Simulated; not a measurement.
in.yaml

```yaml
crystal:
  periodic: [false, false, false]
  atoms:
    - {symbol: In, position_ang: [0.000000, 0.000000, 0.048303]}
    - {symbol: N, position_ang: [0.000000, 0.000000, -2.032231]}
    - {symbol: N, position_ang: [0.000000, 0.000000, 1.983927]}
basis:
  gaussian: {orbitals: def2-SVP}
total_charge: 1
magnetization: {spin_polarized: false}
correlation: {method: bccd_t, electrons: outside_noble_gas}
```

```sh
$ dft run in.yaml --threads 1 --pin off --events-out ev --progress --plain --max-ram 2393MiB
```

**Question.** Roughly how long does this take on 1 thread of Arm Neoverse V2, shared host, and how much host memory?

**Answer.** 11 s wall and 0.17 GiB.

```
619 factors; integrals over basis functions are off by at most 2.3e-4 eV
mean field evaluation 1: about -8064.4339 eV, gradient 8.9e1 eV
mean field evaluation 2: about -8064.5326 eV, gradient 8.9e1 eV
mean field evaluation 4: about -8078.5906 eV, gradient 4.4e1 eV
mean field evaluation 8: about -8080.8808 eV, gradient 4.2e1 eV
mean field evaluation 16: about -8091.7658 eV, gradient 1.8e-1 eV
mean field evaluation 32: about -8085.0283 eV, gradient 9.0e-1 eV
mean field evaluation 64: about -8067.4776 eV, gradient 6.2e1 eV
mean field evaluation 96: about -8088.3865 eV, gradient 8.4e-4 eV
mean field evaluation 128: about -8091.7513 eV, gradient 7.6e-1 eV
mean field evaluation 160: about -8091.7601 eV, gradient 7.3e-1 eV
...
cycle  38  -17.68233216 eV  change    3.6e-3 eV  update   7.6e-4
cycle  39  -17.67738218 eV  change    4.9e-3 eV  update   5.1e-4
cycle  40  -17.67218239 eV  change    5.2e-3 eV  update   3.3e-4
cycle  41  -17.66686960 eV  change    5.3e-3 eV  update   1.8e-4
cycle  42  -17.66656180 eV  change    3.1e-4 eV  update   3.0e-5
cycle  43  -17.66625553 eV  change    3.1e-4 eV  update   1.3e-5
cycle  44  -17.66644925 eV  change   -1.9e-4 eV  update   7.9e-6
cycle  45  -17.66640202 eV  change    4.7e-5 eV  update   3.1e-6
cycle  46  -17.66645428 eV  change   -5.2e-5 eV  update   2.2e-6
cycle  47  -17.66645613 eV  change   -1.8e-6 eV  update   9.3e-7
perturbative correction -5.89344983 eV, -0.2165802864 hartree
WARN: the results are in doubt because among natural orbitals full CI differs from the method by +3.864 eV
Total energy: -8108.70415087 eV, -297.9893812674 hartree
In doubt: among natural orbitals full CI differs from the method by +3.864 eV
```
